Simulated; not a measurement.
CH4Si: structure from calculated spectroscopic constants

These gas-phase data were calculated for one isomer of CH4Si at B3LYP-D3(BJ)/def2-SVP (harmonic, unscaled wavenumbers; equilibrium rotational constants with average atomic masses):

| Quantity | Value |
| --- | --- |
| rotational constants | 92.17, 12.18, 11.52 GHz |
| all wavenumbers above 1500 cm⁻¹ | 3124, 3065, 2995, 1993 |
| dipole moment | 1.10 D (PBE0/def2-TZVPD) |

Candidates:

(1) `C=[SiH2]`, a singlet
(2) `C[SiH]`, a singlet

Assign the data to one candidate and say why.

Candidate (2). 3 modes lie between 2750 and 3290 cm⁻¹, one for each C–H bond, while (1) has 2.

The same quantities for all candidates:

|  | rotational constants (GHz) | wavenumbers above 1500 cm⁻¹ | dipole (D) | E above the lowest, B3LYP-D3(BJ)/def2-SVP (kcal/mol) |
| --- | --- | --- | --- | --- |
| (1) | 103.8, 14.68, 12.86 | 3246, 3147, 2284, 2264 | 0.79 | 0.0 |
| (2) | 92.17, 12.18, 11.52 | 3124, 3065, 2995, 1993 | 1.10 | 1.3 |

Harmonic stretches to hydrogen usually lie a few per cent above observed fundamentals. Each candidate is one conformer. Programs: an electronic-structure code.

Cost: 6 timed runs behind this (inputs of 6 atoms) took 3.6 to 40 s of wall time each (median 7.1 s), on one thread of Arm Neoverse N1. Launch command: `dft run input.yaml --threads 1 --pin off --max-ram 2610MiB --events-out events.jsonl --progress --plain --runs-dir runs`. The hosts were shared with other jobs. The program was a development build.
